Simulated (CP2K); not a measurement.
# GFN2-xTB run of CH5BO (SMILES CBO)

What is the vertical electron affinity of CH5BO at GFN2-xTB? 

The calculation is run with CP2K 2026.2.

1 further run of the same task is left out (set aside as unsound or not needed).

### Step 1. Starting point

CH5BO has 8 atoms, charge 0, and is taken as a singlet. As SMILES, `CBO`. The coordinates come from a PBE0-D4/def2-TZVP relaxation. This is one conformer, not always the lowest.

Bond lengths: C1–B2 1.559 Å, B2–O3 1.357 Å, C1–H4 1.092 Å, C1–H5 1.096 Å, C1–H6 1.096 Å, B2–H7 1.207 Å, O3–H8 0.960 Å. Angles: C1–B2–O3 119.4°, C1–B2–H7 121.8°, O3–B2–H7 118.7°, B2–C1–H4 113.4°, B2–C1–H5 110.2°, B2–C1–H6 110.2°, B2–O3–H8 113.1°, H4–C1–H5 108.7°, H4–C1–H6 108.7°, H5–C1–H6 105.3°.

### Step 2. Energy and forces at GFN2-xTB

File calc.inp:

```
&FORCE_EVAL
  METHOD QS
  &DFT
    &QS
      METHOD XTB
      EPS_DEFAULT 1.0E-10
      &XTB
        GFN_TYPE TBLITE
        &TBLITE
          METHOD GFN2
        &END TBLITE
        CHECK_ATOMIC_CHARGES F
      &END XTB
    &END QS
    &POISSON
      PERIODIC NONE
      POISSON_SOLVER ANALYTIC
    &END POISSON
    &SCF
      SCF_GUESS ATOMIC
      EPS_SCF 1.0E-06
      MAX_SCF 150
      ADDED_MOS 8
      &DIAGONALIZATION
        ALGORITHM STANDARD
      &END DIAGONALIZATION
      &MIXING
        METHOD DIRECT_P_MIXING
        ALPHA 0.4
      &END MIXING
      &SMEAR ON
        METHOD FERMI_DIRAC
        ELECTRONIC_TEMPERATURE [K] 300
      &END SMEAR
    &END SCF
    &PRINT
      &MOMENTS
        PERIODIC F
        REFERENCE COM
        MAX_MOMENT 1
      &END MOMENTS
      &MO ON
        ENERGIES T
        OCCUPATION_NUMBERS T
        NDIGITS 6
        &EACH
          QS_SCF 0
        &END EACH
        ADD_LAST NUMERIC
      &END MO
      &HIRSHFELD OFF
      &END HIRSHFELD
    &END PRINT
  &END DFT
  &SUBSYS
    &CELL
      ABC 11.2 11.6 9.9
      PERIODIC NONE
    &END CELL
    &COORD
      C      4.955300     6.779450     4.917500
      B      6.082700     5.829050     5.422300
      O      5.814600     4.510850     5.597700
      H      4.005600     6.270350     4.742700
      H      5.265400     7.274250     3.990200
      H      4.793400     7.589250     5.637800
      H      7.194400     6.232250     5.662900
      H      6.572100     4.010750     5.909800
    &END COORD
  &END SUBSYS
  &PRINT
    &FORCES ON
    &END FORCES
  &END PRINT
&END FORCE_EVAL

&GLOBAL
  PROJECT calc
  RUN_TYPE ENERGY_FORCE
  PRINT_LEVEL MEDIUM
&END GLOBAL
```

Command:

```console
OMP_NUM_THREADS=1 cp2k.psmp calc.inp > calc.out
```

The log of the run:

```text
CP2K| version string:                                       CP2K version 2026.2
[...]
 GLOBAL| Method name                                                        CP2K
[...]
 GLOBAL| Run type                                                   ENERGY_FORCE
[...]
                             - Atoms:                                          8
[...]
                             - Spherical basis functions:                     17
[...]
 Number of electrons:                                                         18
[...]
  *** SCF run converged in    13 steps ***
[...]
  Fermi energy:                                                -0.22605417051471
[...]
 TB_DIPOLE| Moment [Debye]          0.72092789      -0.26175850       0.25630083
 TB_DIPOLE| Derivative [a.u.]       0.00000000       0.00000000       0.00000000
[...]
 ENERGY| Total FORCE_EVAL ( QS ) energy [hartree]            -10.021368038258192
 FORCES| Atomic forces [hartree/bohr]
 FORCES|   Atom     x               y               z               |f|
 FORCES|      1 -5.57965314E-03  9.27516993E-03 -3.37093428E-03   1.13368648E-02
 FORCES|      2  1.15489168E-02 -1.64430465E-02  6.39989990E-03   2.10881477E-02
 FORCES|      3  7.55314288E-03  1.30448157E-02 -3.33465843E-04   1.50774130E-02
 FORCES|      4  3.45158647E-03  2.73474496E-03  4.74249218E-04   4.42912988E-03
 FORCES|      5 -2.75089448E-03 -2.36174984E-03  2.75882660E-03   4.55591999E-03
 FORCES|      6 -1.18257331E-03 -3.40424946E-03 -2.76996829E-03   4.54534029E-03
 FORCES|      7 -8.58932234E-03 -7.31507080E-04 -2.30041554E-03   8.92207782E-03
 FORCES|      8 -4.45120287E-03 -2.11417770E-03 -8.58191765E-04   5.00194437E-03
 FORCES| Sum    -1.07552856E-16  5.20417043E-17  1.25767452E-17
 FORCES| Total atomic force                                       1.20142125E-16
[...]
```

It took 1.1 s on 1 thread of AMD EPYC 7R43 (Zen 3), shared host; peak memory 0.18 GiB.

### Step 3. The doublet anion at the same level

calc.inp, as its differences from that of step 2:

```diff
@@ -1,4 +1,7 @@
 &FORCE_EVAL
-  METHOD QS
+  METHOD Quickstep
   &DFT
+    CHARGE -1
+    MULTIPLICITY 2
+    SPIN_POLARIZED T
     &QS
@@ -30,6 +33,2 @@
       &END MIXING
-      &SMEAR ON
-        METHOD FERMI_DIRAC
-        ELECTRONIC_TEMPERATURE [K] 300
-      &END SMEAR
     &END SCF
@@ -56,3 +55,3 @@
     &CELL
-      ABC 11.2 11.6 9.9
+      ABC [angstrom] 11.2 11.6 9.9
       PERIODIC NONE
```

Command:

```console
OMP_NUM_THREADS=1 cp2k.psmp calc.inp > calc.out
```

The log of the run:

```text
CP2K| version string:                                       CP2K version 2026.2
[...]
 GLOBAL| Method name                                                        CP2K
[...]
 GLOBAL| Run type                                                   ENERGY_FORCE
[...]
                             - Atoms:                                          8
[...]
                             - Spherical basis functions:                     17
[...]
 Number of electrons:                                                         10
[...]
  *** SCF run converged in    13 steps ***
[...]
  Fermi energy:                                                 0.14010056140635
[...]
 TB_DIPOLE| Moment [Debye]         -0.60743350      -1.43420520       0.10093696
 TB_DIPOLE| Derivative [a.u.]       0.00000000       0.00000000       0.00000000
[...]
 ENERGY| Total FORCE_EVAL ( QS ) energy [hartree]            -10.057451483903350
 FORCES| Atomic forces [hartree/bohr]
 FORCES|   Atom     x               y               z               |f|
 FORCES|      1 -3.76429066E-03  4.62831070E-03 -1.98837010E-03   6.28846243E-03
 FORCES|      2  3.80328825E-02  8.03417072E-02 -4.43125548E-03   8.89995848E-02
 FORCES|      3 -2.61770463E-02 -1.22227287E-01  1.58778204E-02   1.26003384E-01
 FORCES|      4 -8.78907863E-04  1.98680016E-03 -6.23442598E-04   2.26020676E-03
 FORCES|      5 -6.87767855E-03  1.00459972E-02 -1.11445506E-02   1.65053182E-02
 FORCES|      6 -1.06071069E-02  1.25330008E-02  1.82189121E-03   1.65198703E-02
 FORCES|      7  1.20708577E-02  7.71692200E-03  1.95898945E-03   1.44600875E-02
 FORCES|      8 -1.79870993E-03  4.97454940E-03 -1.47108230E-03   5.49049928E-03
 FORCES| Sum     1.35308431E-16 -5.20417043E-17  7.74120351E-17
 FORCES| Total atomic force                                       1.64345166E-16
[...]
```

Wall time 1.1 s (1 thread of AMD EPYC 7R43 (Zen 3), shared host); peak memory 0.18 GiB.

### Step 4. Summary of results

Level: GFN2-xTB.

| quantity | value |
| --- | --- |
| singlet CH5BO: total energy | -10.02137 Eh |
| singlet CH5BO: dipole moment (from atomic charges alone) | 0.81 D |
| singlet CH5BO: HOMO energy | -11.03 eV |
| singlet CH5BO: LUMO energy | -5.26 eV |
| singlet CH5BO: HOMO–LUMO gap | 5.77 eV |
| singlet CH5BO: largest force on an atom | 1.084 eV/Å |
| doublet anion: total energy | -10.05745 Eh |
| doublet anion: HOMO energy (highest over α and β) | 3.33 eV |
| doublet anion: LUMO energy (lowest over α and β) | 4.29 eV |
| doublet anion: largest force on an atom | 6.479 eV/Å |
| vertical electron affinity (to the doublet anion) | 0.982 eV |

The largest force (singlet CH5BO) is 1.08 eV/Å: the shape isn't a stationary point for this species at this level. A minimal valence basis can't be trusted even for the sign of an electron affinity. No empirical shift is applied, and without it xTB methods put this difference several eV too high. The dipole (singlet CH5BO) comes from point charges on the atoms alone, without atomic dipoles, so it is partial. The HOMO (doublet anion) lies at positive energy, 3.33 eV: the electron is unbound at this level or held by a compact basis; values depend on the basis.
